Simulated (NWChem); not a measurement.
# C3H2N (SMILES C#CC=[N]) at 4 levels

Wanted: a comparison of 4 runs (UHF/STO-3G, UHF/3-21G, UB3LYP/6-31G*) of C3H2N. 

The calculation is run with NWChem 7.3.0.

## Step 1: The molecule

C3H2N: 6 atoms, total charge 0, spin state doublet. As SMILES, `C#CC=[N]`. The coordinates come from a GFN2-xTB relaxation.

Bond lengths: C1–C2 1.200 Å, C2–C3 1.424 Å, C3–N4 1.226 Å, C1–H5 1.050 Å, C3–H6 1.105 Å. Angles: C1–C2–C3 179.0°, C2–C3–N4 128.6°, C2–C1–H5 179.3°, C2–C3–H6 111.3°, N4–C3–H6 120.1°.

## Step 2: Energy and forces at UHF/STO-3G (run 1)

c3h2n.nw reads:

```
echo
start c3h2n
memory 2200 mb

geometry units angstrom noautosym nocenter noautoz
 C      1.037570    -0.555660    -0.979260
 C      0.219620    -0.118800    -0.217820
 C     -0.744390     0.382350     0.702250
 N     -1.463420    -0.243910     1.472710
 H      1.746480    -0.949390    -1.646080
 H     -0.795850     1.485420     0.668190
end

basis spherical bse
 * library STO-3G
end

scf
 nopen 1
 uhf
 thresh 1e-08
 maxiter 80
 print low
end

task scf gradient
```

Started as:

```console
nwchem c3h2n.nw > c3h2n.out
```

What it wrote:

```text
[...]
  functions       =    22
[...]
  wavefunction    = UHF
[...]
         Total SCF energy =   -166.973047795722
      One electron energy =   -391.919054558800
      Two electron energy =    141.214243188253
 Nuclear repulsion energy =     83.731763574825
                       Sz =      0.5000
                 Sz(Sz+1) =      0.7500
                      S^2 =      1.4299
[...]
                         UHF ENERGY GRADIENTS
    atom               coordinates                        gradient
                 x          y          z           x          y          z
   1 C       1.960723  -1.050045  -1.850533    0.013677  -0.007515  -0.012208
   2 C       0.415022  -0.224499  -0.411620   -0.014964   0.019968   0.012467
   3 C      -1.406693   0.722537   1.327060   -0.098876  -0.118440   0.108378
   4 N      -2.765463  -0.460923   2.783018    0.106693   0.096658  -0.114402
   5 H       3.300369  -1.794087  -3.110640   -0.012026   0.005527   0.011328
   6 H      -1.503938   2.807037   1.262696    0.005496   0.003802  -0.005563
 Task  times  cpu:        1.6s     wall:        1.6s
 Total times  cpu:        1.6s     wall:        1.6s
```

Run time: 2.1 s. Hardware: 1 thread of Intel Xeon 6975P-C (Granite Rapids), shared host; peak memory 0.096 GiB.

## Step 3: Energy and forces at UHF/3-21G (run 2)

mymol.nw reads:

```
start mymol
title "C3H2N"
memory 2200 mb
charge 0
geometry noautosym nocenter noautoz
  C      1.037570    -0.555660    -0.979260
  C      0.219620    -0.118800    -0.217820
  C     -0.744390     0.382350     0.702250
  N     -1.463420    -0.243910     1.472710
  H      1.746480    -0.949390    -1.646080
  H     -0.795850     1.485420     0.668190
end
basis spherical bse
  * library 3-21G
end
scf
  doublet
  uhf
  thresh 1e-08
  maxiter 80
  print low
end
task scf gradient
```

Started as:

```console
nwchem mymol.nw > mymol.out
```

What it wrote:

```text
[...]
  functions       =    40
[...]
  wavefunction    = UHF
[...]
         Total SCF energy =   -168.156299310527
      One electron energy =   -391.808214887045
      Two electron energy =    139.920152001692
 Nuclear repulsion energy =     83.731763574825
                       Sz =      0.5000
                 Sz(Sz+1) =      0.7500
                      S^2 =      1.2285
[...]
                         UHF ENERGY GRADIENTS
    atom               coordinates                        gradient
                 x          y          z           x          y          z
   1 C       1.960723  -1.050045  -1.850533   -0.001186   0.001382   0.002061
   2 C       0.415022  -0.224499  -0.411620    0.004119   0.006937  -0.005780
   3 C      -1.406693   0.722537   1.327060   -0.052325  -0.062840   0.057341
   4 N      -2.765463  -0.460923   2.783018    0.046651   0.043566  -0.050016
   5 H       3.300369  -1.794087  -3.110640   -0.001460  -0.000334   0.001252
   6 H      -1.503938   2.807037   1.262696    0.004201   0.011289  -0.004858
 Task  times  cpu:        2.3s     wall:        2.3s
 Total times  cpu:        2.3s     wall:        2.3s
```

It took 2.9 s on 1 thread of Intel Xeon 6975P-C (Granite Rapids), shared host; peak memory 0.097 GiB.

## Step 4: Energy and gradient at UB3LYP/6-31G(d) (spherical functions) (run 3)

mol.nw reads:

```
echo
start mol
title "C3H2N B3LYP"
memory 2200 mb

geometry units angstroms noautosym nocenter noautoz
  C     1.037570   -0.555660   -0.979260
  C     0.219620   -0.118800   -0.217820
  C    -0.744390    0.382350    0.702250
  N    -1.463420   -0.243910    1.472710
  H     1.746480   -0.949390   -1.646080
  H    -0.795850    1.485420    0.668190
end

basis spherical bse
  C library 6-31G*
  N library 6-31G*
  H library 6-31G*
end

dft
  xc b3lyp
  mult 2
  grid xfine
  convergence energy 1e-08
  maxiter 100
  mulliken
  print low
end

task dft gradient
```

Started as:

```console
nwchem mol.nw > mol.out
```

What it wrote:

```text
[...]
 d= 0,ls=0.0,diis     1   -170.0377544746 -2.54D+02  1.22D-02  1.26D-01     1.7
[...]
 d= 0,ls=0.0,diis    15   -170.1139873888 -3.00D-09  8.43D-07  2.04D-10    24.1
[...]
         Total DFT energy =     -170.113987388842
      One electron energy =     -393.895669735904
           Coulomb energy =      163.889569358855
    Exchange-Corr. energy =      -23.839650586618
 Nuclear repulsion energy =       83.731763574825
[...]
      Total Density - Mulliken Population Analysis
     ---------------------------------------------
    Atom       Charge   Shell Charges
 -----------   ------   -------------------------------------------------------
    1 C    6     6.45   2.00  0.69  2.00  0.71  1.02  0.02
    2 C    6     5.64   2.00  0.68  2.04  0.45  0.44  0.03
    3 C    6     6.10   2.00  0.70  2.10  0.44  0.80  0.06
    4 N    7     7.21   2.00  0.87  2.21  0.98  1.13  0.03
    5 H    1     0.79   0.51  0.28
    6 H    1     0.81   0.52  0.30
[...]
      <S2> =      0.7622 (Exact =     0.7500)
                         DFT ENERGY GRADIENTS
    atom               coordinates                        gradient
                 x          y          z           x          y          z
   1 C       1.960723  -1.050045  -1.850533   -0.003004   0.000562   0.003311
   2 C       0.415022  -0.224499  -0.411620    0.006507   0.007080  -0.007475
   3 C      -1.406693   0.722537   1.327060   -0.029845  -0.037917   0.032795
   4 N      -2.765463  -0.460923   2.783018    0.030581   0.028278  -0.032703
   5 H       3.300369  -1.794087  -3.110640   -0.009635   0.004641   0.009074
   6 H      -1.503938   2.807037   1.262696    0.005397  -0.002644  -0.005002
 Task  times  cpu:       26.5s     wall:       26.5s
 Total times  cpu:       26.6s     wall:       26.6s
```

It took 27 s on 1 thread of Intel Xeon 6975P-C (Granite Rapids), shared host; peak memory 0.13 GiB.

## Step 5: Energy and gradient at UB3LYP/6-31G(d) (Cartesian functions) (run 4)

c3h2n.xyz reads:

```xyz
6
C3H2N
C      1.037570    -0.555660    -0.979260
C      0.219620    -0.118800    -0.217820
C     -0.744390     0.382350     0.702250
N     -1.463420    -0.243910     1.472710
H      1.746480    -0.949390    -1.646080
H     -0.795850     1.485420     0.668190
```

c3h2n.nw reads:

```
START c3h2n
TITLE "C3H2N"
memory stack 880 mb heap 220 mb global 1100 mb
GEOMETRY units angstroms noautosym nocenter noautoz
  load c3h2n.xyz
END
BASIS cartesian
  * library 6-31G*
END
DFT
  xc b3lyp
  mult 2
  grid xfine
  convergence energy 1e-08
  maxiter 100
  mulliken
END
TASK dft gradient
```

Started as:

```console
nwchem c3h2n.nw > c3h2n.out
```

What it wrote:

```text
[...]
          Wavefunction type:  spin polarized.
          No. of atoms     :     6
          No. of electrons :    27
[...]
          Charge           :     0
          Spin multiplicity:     2
[...]
          AO basis - number of functions:    64
[...]
              XC Information
              --------------
                         B3LYP Method XC Potential
                     Hartree-Fock (Exact) Exchange  0.200
                        Slater Exchange Functional  0.800 local
                    Becke 1988 Exchange Functional  0.720 non-local
              Lee-Yang-Parr Correlation Functional  0.810
                  VWN I RPA Correlation Functional  0.190 local
[...]
 d= 0,ls=0.0,diis     1   -170.0404031260 -2.54D+02  1.19D-02  1.56D-01     1.9
[...]
 d= 0,ls=0.0,diis    15   -170.1185461211 -3.36D-09  8.47D-07  2.30D-10    27.2
[...]
         Total DFT energy =     -170.118546121076
      One electron energy =     -393.875534607752
           Coulomb energy =      163.832811934831
    Exchange-Corr. energy =      -23.807587022980
 Nuclear repulsion energy =       83.731763574825
[...]
      <S2> =      0.7622 (Exact =     0.7500)
[...]
  wavefunction    = open shell
                         DFT ENERGY GRADIENTS
    atom               coordinates                        gradient
                 x          y          z           x          y          z
   1 C       1.960723  -1.050045  -1.850533   -0.002716   0.000363   0.003041
   2 C       0.415022  -0.224499  -0.411620    0.006384   0.007218  -0.007365
   3 C      -1.406693   0.722537   1.327060   -0.029657  -0.037846   0.032599
   4 N      -2.765463  -0.460923   2.783018    0.030365   0.028206  -0.032481
   5 H       3.300369  -1.794087  -3.110640   -0.009725   0.004706   0.009159
   6 H      -1.503938   2.807037   1.262696    0.005348  -0.002647  -0.004953
[...]
```

Wall time 30 s (1 thread of Intel Xeon 6975P-C (Granite Rapids), shared host); peak memory 0.13 GiB.

## Step 6: The series

```csv
run,level,iteration cap,module,energy (Eh),⟨S²⟩,largest force (eV/Å),wall time
1,UHF/STO-3G,80,scf,-166.973048,1.430,9.696,2.1 s
2,UHF/3-21G,80,scf,-168.156299,1.228,5.136,2.9 s
3,UB3LYP/6-31G* (spherical functions),100,dft,-170.113987,0.762,3.000,27 s
4,UB3LYP/6-31G* (Cartesian functions),100,dft,-170.118546,0.762,2.987,30 s
```

## Step 7: Summary of results

```
                                 quantity          value
                      run 4: total energy  -170.11855 Eh
                     run 4: dipole moment         2.59 D
run 4: HOMO energy (highest over α and β)       -7.61 eV
 run 4: LUMO energy (lowest over α and β)       -2.77 eV
                              run 4: ⟨S²⟩          0.762
          run 4: largest force on an atom     2.987 eV/Å
```

**Reading.** In run 1 the basis is minimal, so the values are rough. Spin contamination of the reference: run 1 ⟨S²⟩ = 1.43, run 2 ⟨S²⟩ = 1.23. Where it is this large, the reference is a mixture of spin states, and values that rest on it are in doubt. All runs together took 63 s, the longest 30 s.
